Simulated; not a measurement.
Saddle point of C$_{2}$H$_{3}$Cl$_{2}$F, closed shell (C₂H₃Cl₂F (FC(Cl)CCl) → C₂H₂Cl₂ (ClC=CCl) + HF; bonds formed: F1–H8; bonds broken: F1–C2, C5–H8), PBE0-D4/def2-TZVP structure:

```csv
atom,x (Å),y (Å),z (Å)
F1,1.0589,-1.2468,-0.7522
C2,0.3387,0.5112,-0.3689
Cl3,-0.3193,1.0210,-1.8237
H4,1.3458,0.8561,-0.1766
C5,-0.4215,-0.0507,0.6802
Cl6,-2.1467,-0.1634,0.5548
H7,-0.0689,0.1595,1.6842
H8,0.2131,-1.0870,0.2021
```

Energies are electronic, without zero-point energy. Barriers and step energies count from the start structure reached by relaxing down the imaginary mode; all methods use the PBE0-D4 structures, on which another method's saddle can fall below an end. Basis: def2-TZVPP, with def2-QZVPP for the basis limit; cores frozen in the correlated methods. B3LYP uses VWN-RPA correlation. Extrapolation: Hartree–Fock as exp(−7.88 √X), correlation as X^−2.97.

| method | barrier (kcal/mol) | step energy (kcal/mol) |
| --- | --- | --- |
| SPW92 | 54.40 | 16.38 |
| PBE-D4 | 55.67 | 11.02 |
| BLYP-D4 | 55.55 | 8.21 |
| r2SCAN-D4 | 61.32 | 13.55 |
| B97M-V | 64.75 | 13.49 |
| PBE0-D4 | 64.91 | 14.02 |
| B3LYP-D4 | 63.00 | 11.04 |
| r2SCAN0-D4 | ? | 15.26 |
| BHLYP-D4 | 72.67 | 14.79 |
| CAM-B3LYP-D4 | 66.32 | 14.33 |
| wB97X-V | ? | 16.83 |
| wB97M-V | 66.36 | 14.35 |
| B2PLYP | 64.87 | 11.12 |
| PBE-QIDH | 69.76 | 14.76 |
| RPA on PBE | 67.06 | 12.82 |
| HF | ? | 16.09 |
| MP2 | 67.94 | 10.38 |
| CCSD | 73.27 | 12.77 |
| CCSD(T) | 69.05 | 11.66 |

**Question.** Fill in the withheld barriers. (An estimate is asked for; the value comes from the calculation.)

**Answer.** Computed: r2SCAN0-D4 67.94; HF 85.19; wB97X-V 68.57 kcal/mol. Each is the energy of the saddle less that of the start structure, by the same method.

For comparison, the barrier by CCSD(T) at an estimated basis limit (MP2 extrapolated from triple and quadruple zeta, plus CCSD(T) − MP2 in triple zeta) is 68.03 kcal/mol.

No T1 diagnostic of these runs exceeds 0.019.

For scale, one of the runs: CCSD(T)/def2-TZVPP, 219 basis functions, launched by `dft run in.yaml --threads 4 --pin off --events-out ev --progress --plain --max-ram 9574MiB`. The run took 28 s on 4 CPU threads of an AMD EPYC 9R45 (shared host), with 3.4 GiB of host memory at its peak.
